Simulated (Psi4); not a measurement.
Pair of molecules, SMILES F with SMILES F (the first has 2 atoms); geometry from B3LYP-D3(BJ)/def2-TZVP, rigid monomers moved along the line of their centres of mass till H2···F3 is 2.53 Å.
(charge 0, multiplicity 1):
```xyz
4

F     -0.08442     0.71660    -0.14916
H     -0.04781     0.55089     0.76704
F      0.48259    -0.28270     3.09221
H      1.15747    -0.91947     3.08952
```

Level of theory: Psi4 with SAPT0/jun-cc-pV(D+d)Z.

Problem. Which attractive term is largest, and how does the interaction split up?

Solution. electrostatics -2.80, exchange 0.31, induction -0.22, dispersion -0.15, total -2.87 kcal/mol; the largest attraction is electrostatics.
